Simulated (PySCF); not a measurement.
Compound: 1,1,1,2-tetrachloroethane, C₂H₂Cl₄.
SMILES: `ClCC(Cl)(Cl)Cl`

All values: CAM-B3LYP/def2-SVPD (PySCF, non-relativistic), on one gas-phase PBE0-D3(BJ)/def2-SVP geometry that isn't relaxed in the solvent. The solvent is an IEF-PCM continuum (cavity from Bondi-type radii × 1.2), and excitations are vertical TDDFT with non-equilibrium linear response and a frozen core. The model holds no explicit solvent molecules, cavitation or dispersion.

```csv
run,E − E(gas) (kJ/mol),HOMO (eV),HOMO–LUMO gap (eV),dipole (D),lowest singlet (eV),static polarisability (au)
gas,0.00,-10.33,10.39,1.43,6.55,79.6
P,-10.71,-10.29,10.44,1.92,6.59,99.4
Q,-5.76,-10.30,10.42,1.68,6.57,89.7
```

Task: The runs were made in chloroform and cyclohexane. Which run belongs to which solvent?

Result: P = chloroform, Q = cyclohexane. The dielectric constants are 2.017 (cyclohexane), 4.711 (chloroform), and the energy falls further as ε rises. The optical constants n² used for the excitations are 2.04, 2.09 in the same order. In this model the ground state sees the solvent through ε alone.

Task: How constant is the ratio of the lowering to (ε − 1)/(2ε + 1)?

Result: 
```json
{"solvent": "cyclohexane", "(ε − 1)/(2ε + 1)": "0.202", "E − E(gas) (kJ/mol)": "-5.76", "ratio (kJ/mol)": "-28.5", "polarisation term (kJ/mol)": "-6.08"}
{"solvent": "chloroform", "(ε − 1)/(2ε + 1)": "0.356", "E − E(gas) (kJ/mol)": "-10.71", "ratio (kJ/mol)": "-30.1", "polarisation term (kJ/mol)": "-11.90"}
```

The ratio changes by +5.4 % in size from cyclohexane to chloroform. The polarisation term is half the interaction of the solute with the induced surface charges.

Conformer computed: `[Cl:1][CH2:2][C:3]([Cl:4])([Cl:5])[Cl:6]`: Cl1–C2–C3–Cl4 -61°.

Timing: 3 timed runs behind this (TDDFT CAM-B3LYP/def2-SVPD; inputs of 8 atoms) took 18 s to 1.9 min of wall time each, on one thread of Intel Xeon Platinum 8488C (where recorded). Some hosts were shared with other jobs, which can slow a run.
